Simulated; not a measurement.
**Rock-salt KI: smallest direct gap on the k points sampled by level of theory**

No measured value is used here.

| level (code) | value (eV) |
|---|---|
| LDA+SOC | 3.28 |
| PBE+SOC | 3.65 |
| r²SCAN+SOC | (withheld) |
| B3LYP (VWN-RPA form) | 5.32 |
| PBE0 | 5.65 |
| Hartree–Fock | (withheld) |
| G0W0@PBE | 6.13 ± 0.002 |

### Question
Complete the blanks.

### Answer

- r²SCAN+SOC, value (eV): 4.30
- Hartree–Fock, value (eV): 10.89

Computed values are for a static lattice. Spin–orbit coupling is included only where a level's name says +SOC; with heavier elements it mostly lowers gaps and can invert bands.  A ± on a computed value is a rough bar: the spread of its extrapolation, a floor set from checks against published values, or a statistical error. Values are at the measured cell. Cutoffs and k meshes differ between the levels. The program's density-functional and Hartree–Fock values are scalar-relativistic unless marked +SOC, with PAW data made under PBE.
